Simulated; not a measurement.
Chalcopyrite AgGaSe2 was calculated with PBEsol-D3(BJ) (PAW).

Settings: plane-wave cutoff 520 eV, 8×8×8 k mesh, Fermi–Dirac smearing 0.01 eV, no spin polarisation, scalar-relativistic PAW data made under PBE.

Results at a series of volumes:

```csv
V (Å³/atom),E − E_lowest (meV/atom),P (GPa)
22.568,8.40,2.967
23.038,2.03,1.406
23.509,0.00,0.004
23.979,1.86,-1.246
24.449,7.18,-2.360
```

**Question.** Estimate the bulk modulus from the pressures at 23.038 and 23.979 Å³/atom, and compare it with a fit to all energies.

**Answer.** B = −V dP/dV. Between V = 23.038 and 23.979 Å³/atom, dP/dV = (-1.246 − (1.406))/(23.979 − 23.038) = -2.82 GPa per Å³/atom; at the midpoint 23.508 Å³/atom this gives B ≈ 66.3 GPa. The third-order Birch–Murnaghan fit gives V0 = 23.510 Å³/atom, B0 = 66.0 GPa, B′ = 4.6, which lies within 1 % of that estimate.

Shape and atoms are relaxed at each volume.

Note: the bulk modulus comes from volumes at which shape and atoms were relaxed.

Static lattice: no zero-point or thermal effects.

The program is a quantum-chemistry and plane-wave code.
